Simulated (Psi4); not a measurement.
# CH2F2O (SMILES OC(F)F): levels of theory compared

Aim: a comparison of 4 runs (B3LYP/6-31G*, B3LYP/cc-pVDZ, PBE0/cc-pVDZ, MP2/pcseg-2) of CH2F2O. 

The results are computed with Psi4 1.11.

2 further runs of the same task are left out: 1 that didn't finish, 1 set aside as unsound or not needed.

### Step 1. The molecule

CH2F2O has 6 atoms, charge 0, and is taken as a singlet. As SMILES, `OC(F)F`. Geometry: relaxed at PBE0-D4/def2-TZVP. This is one conformer, not always the lowest.

Bond lengths: O1–C2 1.346 Å, C2–F3 1.355 Å, C2–F4 1.355 Å, O1–H5 0.966 Å, C2–H6 1.091 Å. Angles: O1–C2–F3 111.4°, O1–C2–F4 111.4°, F3–C2–F4 105.7°, O1–C2–H6 109.4°, F3–C2–H6 109.4°, F4–C2–H6 109.4°, C2–O1–H5 108.8°.

### Step 2. Energy and gradient at B3LYP/6-31G(d) (Cartesian functions) (run 1)

File calc.py:

```python
import psi4

psi4.set_memory('1600 MB')
psi4.set_num_threads(1)
psi4.core.set_output_file('run.log', False)

molecule = psi4.geometry("""
0 1
O      0.17971295     1.86251407    -0.82864491
C      0.11451740    -0.26040426     0.57107523
F      1.65596700    -2.06452579    -0.39344098
F     -2.22930991    -1.29313959     0.59545270
H     -0.33372563     1.46056932    -2.53279992
H      0.69201771     0.17404378     2.50105253
units bohr
symmetry c1
""")

psi4.set_options({
    'basis': '6-31G*',
    'puream': False,
    'e_convergence': 1e-09,
    'd_convergence': 1e-08,
    'scf_type': 'pk',
    'dft_radial_points': 99,
    'dft_spherical_points': 590,
})

E, wfn = psi4.gradient('b3lyp', return_wfn=True)
print('gradient / Eh bohr^-1')
print(E.np.round(6))
print(f'energy = {wfn.energy():.10f} Eh')
```

The run is started by

```console
$ python calc.py
```

run.log:

```text
[...]
  Running in c1 symmetry.
[...]
  Nuclear repulsion =  134.988354512908330
[...]
  Multiplicity = 1
[...]
  Nalpha       = 17
  Nbeta        = 17
[...]
    Number of basis functions: 64
[...]
   @RKS iter   1:  -314.08313205917858   -1.87434e-01   9.54767e-03 ADIIS/DIIS
[...]
   @RKS iter  10:  -314.20829581487749   -3.01270e-12   6.64261e-09 DIIS
[...]
    Orbital Energies [Eh]
    ---------------------
    Doubly Occupied:
       1A    -24.704935     2A    -24.704919     3A    -19.191276
       4A    -10.393596     5A     -1.264300     6A     -1.193902
       7A     -1.075680     8A     -0.702651     9A     -0.591285
      10A     -0.555704    11A     -0.553713    12A     -0.455226
      13A     -0.423937    14A     -0.396203    15A     -0.390560
      16A     -0.375467    17A     -0.338239
[...]
  @RKS Final Energy:  -314.20829581487749
   => Energetics <=
    Nuclear Repulsion Energy =            134.9883545129083302
    One-Electron Energy =                -703.0453120753102212
    Two-Electron Energy =                 282.7394296789287864
    DFT Exchange-Correlation Energy =     -28.8907679314044330
    Empirical Dispersion Energy =           0.0000000000000000
    VV10 Nonlocal Energy =                  0.0000000000000000
    Total Energy =                       -314.2082958148774878
[...]
 Multipole Moments:
 ------------------------------------------------------------------------------------
     Multipole            Electronic (a.u.)      Nuclear  (a.u.)        Total (a.u.)
 ------------------------------------------------------------------------------------
 L = 1.  Multiply by 2.5417464519 to convert [e a0] to [Debye]
 Dipole X            :         -0.4752149            0.4640744           -0.0111405
 Dipole Y            :         -2.2954926            2.4898762            0.1943836
 Dipole Z            :         -0.0763416           -0.1188417           -0.1951833
 Magnitude           :                                                    0.2756911
[...]
  -Total Gradient:
     Atom            X                  Y                   Z
    ------   -----------------  -----------------  -----------------
       1       -0.002958939088    -0.012020906606    -0.002236487514
       2       -0.001484047217     0.002236247057    -0.007476920038
       3       -0.006306845685     0.006048604853     0.003612301892
       4        0.008988030377     0.003035013849    -0.000274292381
       5        0.002196213207     0.002368671243     0.006780736704
       6       -0.000430368524    -0.001655854805    -0.000398823526
[...]
```

The script printed:

```text
gradient / Eh bohr^-1
[[-0.002959 -0.012021 -0.002236]
 [-0.001484  0.002236 -0.007477]
 [-0.006307  0.006049  0.003612]
 [ 0.008988  0.003035 -0.000274]
 [ 0.002196  0.002369  0.006781]
 [-0.00043  -0.001656 -0.000399]]
energy = -314.2082958149 Eh
```

It took 12 s on 1 thread of AMD EPYC 7B13 (Zen 3), shared host; peak memory 0.83 GiB.

### Step 3. Energy and forces at B3LYP/cc-pVDZ (run 2)

File input.json:

```json
{
 "schema_name": "qcschema_input",
 "schema_version": 1,
 "molecule": {
  "schema_name": "qcschema_molecule",
  "schema_version": 2,
  "symbols": ["O", "C", "F", "F", "H", "H"],
  "geometry": [0.17971295, 1.86251407, -0.82864491, 0.1145174, -0.26040426, 0.57107523, 1.655967, -2.06452579, -0.39344098, -2.22930991, -1.29313959, 0.5954527, -0.33372563, 1.46056932, -2.53279992, 0.69201771, 0.17404378, 2.50105253],
  "molecular_charge": 0,
  "molecular_multiplicity": 1,
  "fix_symmetry": "c1",
  "fix_com": true,
  "fix_orientation": true
 },
 "driver": "gradient",
 "model": {
  "method": "b3lyp",
  "basis": "cc-pVDZ"
 },
 "keywords": {
  "reference": "rks",
  "puream": true,
  "e_convergence": 1e-09,
  "d_convergence": 1e-08,
  "scf_type": "pk",
  "dft_radial_points": 99,
  "dft_spherical_points": 590,
  "scf_properties": ["MULLIKEN_CHARGES", "LOWDIN_CHARGES", "WIBERG_LOWDIN_INDICES"]
 }
}
```

The run is started by

```console
$ psi4 --qcschema input.json -n 1 --memory 1600MB
```

stdout:

```text
[...]
  Running in c1 symmetry.
[...]
  Nuclear repulsion =  134.988354512908330
[...]
  Multiplicity = 1
[...]
  Nalpha       = 17
  Nbeta        = 17
[...]
    Number of basis functions: 66
[...]
   @RKS iter   1:  -314.11221676645044   -1.91834e-01   9.07925e-03 ADIIS/DIIS
[...]
   @RKS iter  10:  -314.23469287285042   -2.72848e-12   7.10352e-09 DIIS
[...]
    Orbital Energies [Eh]
    ---------------------
    Doubly Occupied:
       1A    -24.704856     2A    -24.704829     3A    -19.182938
       4A    -10.390319     5A     -1.269669     6A     -1.199343
       7A     -1.076864     8A     -0.703694     9A     -0.593114
      10A     -0.557252    11A     -0.556572    12A     -0.457512
      13A     -0.427094    14A     -0.398904    15A     -0.391560
      16A     -0.377042    17A     -0.339987
[...]
  @RKS Final Energy:  -314.23469287285042
   => Energetics <=
    Nuclear Repulsion Energy =            134.9883545129083302
    One-Electron Energy =                -703.0430340242244256
    Two-Electron Energy =                 282.7322155806799628
    DFT Exchange-Correlation Energy =     -28.9122289422143126
    Empirical Dispersion Energy =           0.0000000000000000
    VV10 Nonlocal Energy =                  0.0000000000000000
    Total Energy =                       -314.2346928728504167
[...]
 Multipole Moments:
 ------------------------------------------------------------------------------------
     Multipole            Electronic (a.u.)      Nuclear  (a.u.)        Total (a.u.)
 ------------------------------------------------------------------------------------
 L = 1.  Multiply by 2.5417464519 to convert [e a0] to [Debye]
 Dipole X            :          2.6840800           -2.6769861            0.0070939
 Dipole Y            :         15.5053405          -15.2466883            0.2586522
 Dipole Z            :          1.2427008           -1.4163498           -0.1736490
 Magnitude           :                                                    0.3116172
[...]
  -Total Gradient:
     Atom            X                  Y                   Z
    ------   -----------------  -----------------  -----------------
       1       -0.002980820897    -0.011343527503    -0.002850513955
       2       -0.000409606145    -0.000579096699    -0.001063423645
       3       -0.006942092886     0.007398908712     0.003973884280
       4        0.010154846691     0.004027188026    -0.000371490933
       5        0.002151420350     0.002888227863     0.006199350128
       6       -0.001970323550    -0.002381664233    -0.005882283217
[...]
```

The result, in JSON:

```text
{
 "driver": "gradient",
 "model": {
  "method": "b3lyp",
  "basis": "cc-pVDZ"
 },
 "success": true,
 "return_result": [-0.0029808208969321903, -0.011343527502625794, -0.0028505139547833763, -0.00040960614532544945, -0.0005790966988423038, -0.0010634236448112122, -0.006942092885904527, 0.007398908711722801, 0.0039738842801331775, 0.010154846690913266, 0.004027188026345441, -0.00037149093283268386, 0.0021514203504814228, 0.0028882278627120825, 0.006199350128268555, -0.001970323550355993, -0.00238166423334657, -0.005882283217322176],
 "properties": {
  "calcinfo_nbasis": 66,
  "calcinfo_nmo": 66,
  "calcinfo_nalpha": 17,
  "calcinfo_nbeta": 17,
  "calcinfo_natom": 6,
  "nuclear_repulsion_energy": 134.98835451290833,
  "return_energy": -314.2346928728504,
  "return_gradient": [-0.0029808208969321903, -0.011343527502625794, -0.0028505139547833763, -0.00040960614532544945, -0.0005790966988423038, -0.0010634236448112122, -0.006942092885904527, 0.007398908711722801, 0.0039738842801331775, 0.010154846690913266, 0.004027188026345441, -0.00037149093283268386, 0.0021514203504814228, 0.0028882278627120825, 0.006199350128268555, -0.001970323550355993, -0.00238166423334657, -0.005882283217322176],
  "scf_one_electron_energy": -703.0430340242244,
  "scf_two_electron_energy": 282.73221558067996,
  "scf_xc_energy": -28.912228942214313,
  "scf_dipole_moment": [0.007093891372599526, 0.2586522141782073, -0.1736490385142151],
  "scf_total_energy": -314.2346928728504,
  "scf_total_gradient": [-0.0029808208969321903, -0.011343527502625794, -0.0028505139547833763, -0.00040960614532544945, -0.0005790966988423038, -0.0010634236448112122, -0.006942092885904527, 0.007398908711722801, 0.0039738842801331775, 0.010154846690913266, 0.004027188026345441, -0.00037149093283268386, 0.0021514203504814228, 0.0028882278627120825, 0.006199350128268555, -0.001970323550355993, -0.00238166423334657, -0.005882283217322176],
  "scf_iterations": 10
 }
}
```

Run time: 15 s. Hardware: 1 thread of AMD EPYC 7B13 (Zen 3), shared host; peak memory 0.88 GiB.

Run 3 isn't shown in full; the table further down has it.

### Step 4. A single-point energy at MP2/pcseg-2 (run 4)

File ch2f2o.xyz:

```xyz
6
CH2F2O
O      0.095100     0.985600    -0.438500
C      0.060600    -0.137800     0.302200
F      0.876300    -1.092500    -0.208200
F     -1.179700    -0.684300     0.315100
H     -0.176600     0.772900    -1.340300
H      0.366200     0.092100     1.323500
```

File job.py:

```python
import psi4

psi4.set_memory('1600 MB')
psi4.set_num_threads(1)
psi4.core.set_output_file('run.log', False)

with open('ch2f2o.xyz') as f:
    atoms = ''.join(f.readlines()[2:])
geom = psi4.geometry('0 1\n' + atoms + 'symmetry c1')

options = {'basis': 'pcseg-2', 'puream': True, 'e_convergence': 1e-09, 'd_convergence': 1e-08, 'scf_type': 'pk', 'num_frozen_docc': 4, 'mp2_type': 'conv'}
psi4.set_options(options)

e_tot = psi4.energy("mp2")
print(f'mp2 energy: {e_tot:.10f} Eh')
```

The run is started by

```console
$ python job.py
```

run.log:

```text
[...]
  Running in c1 symmetry.
[...]
  Nuclear repulsion =  134.988354426899463
[...]
  Multiplicity = 1
[...]
  Nalpha       = 17
  Nbeta        = 17
[...]
    Number of basis functions: 148
[...]
   @RHF iter   1:  -312.80414115286533   -5.88284e-01   3.57521e-03 ADIIS/DIIS
[...]
   @RHF iter  11:  -312.90798239561326   -8.12861e-12   4.95712e-09 DIIS
[...]
    Orbital Energies [Eh]
    ---------------------
    Doubly Occupied:
       1A    -26.310614     2A    -26.310588     3A    -20.606577
       4A    -11.465503     5A     -1.684050     6A     -1.611518
       7A     -1.434481     8A     -0.963809     9A     -0.823100
      10A     -0.787526    11A     -0.786501    12A     -0.700870
      13A     -0.680172    14A     -0.641126    15A     -0.603656
      16A     -0.581135    17A     -0.552584
[...]
  @RHF Final Energy:  -312.90798239561326
   => Energetics <=
    Nuclear Repulsion Energy =            134.9883544268994626
    One-Electron Energy =                -702.7050522275623052
    Two-Electron Energy =                 254.8087154050495542
    Total Energy =                       -312.9079823956132600
[...]
 Multipole Moments:
 ------------------------------------------------------------------------------------
     Multipole            Electronic (a.u.)      Nuclear  (a.u.)        Total (a.u.)
 ------------------------------------------------------------------------------------
 L = 1.  Multiply by 2.5417464519 to convert [e a0] to [Debye]
 Dipole X            :         -0.4283620            0.4640744            0.0357124
 Dipole Y            :         -2.1859904            2.4898762            0.3038858
 Dipole Z            :          0.0223717           -0.1188417           -0.0964700
 Magnitude           :                                                    0.3208246
[...]
	SCS-MP2 Total Energy (a.u.)        :  -313.76742208081151
	SOS-MP2 Total Energy (a.u.)        :  -313.69074805160909
	SCSN-MP2 Total Energy (a.u.)       :  -313.31282126980210
[...]
	SOS-PI-MP2 Total Energy (a.u.)     :  -313.82120899427508
[...]
	MP2 Total Energy (a.u.)            :  -313.79030919655042
[...]
```

On the terminal:

```text
mp2 energy: -313.7903091966 Eh
```

Run time: 29 s. Hardware: 1 thread of AMD EPYC 7B13 (Zen 3), shared host; peak memory 1.1 GiB.

### Step 5. Overview of the runs

```tsv
run	level	Cartesian functions	task	energy (Eh)	dipole moment (D)	HOMO energy (eV)	LUMO energy (eV)	wall time
1	B3LYP/6-31G* (Cartesian functions)	yes	gradient	-314.208296	0.70	-9.20	1.91	12 s
2	B3LYP/cc-pVDZ	no	gradient	-314.234693	0.79	-9.25	1.45	15 s
3	PBE0/cc-pVDZ	no	gradient	-313.928863	0.80	-9.63	1.90	15 s
4	MP2/pcseg-2	no	energy	-313.790309	–	-15.04	2.87	29 s
```

### Step 6. Outcome

| quantity | value |
| --- | --- |
| run 4: total energy | -313.79031 Eh |
| run 4: HOMO energy (Hartree–Fock orbitals) | -15.04 eV |
| run 4: LUMO energy (Hartree–Fock orbitals) | 2.87 eV |
| run 4: HOMO–LUMO gap (Hartree–Fock orbitals) | 17.90 eV |
| run 4: correlation energy (4 core orbitals frozen) | -882.3 mEh |

Over runs 1, 2, 3 the dipole moment (its size) runs from 0.70 D (B3LYP/6-31G*) to 0.80 D (PBE0/cc-pVDZ). The two ends differ in method and basis. Over runs 1, 2, 3 the HOMO–LUMO gap runs from 10.70 eV (B3LYP/cc-pVDZ) to 11.53 eV (PBE0/cc-pVDZ). Totals of different functionals can't be ranked against each other. All runs together took 72 s, the longest 29 s.
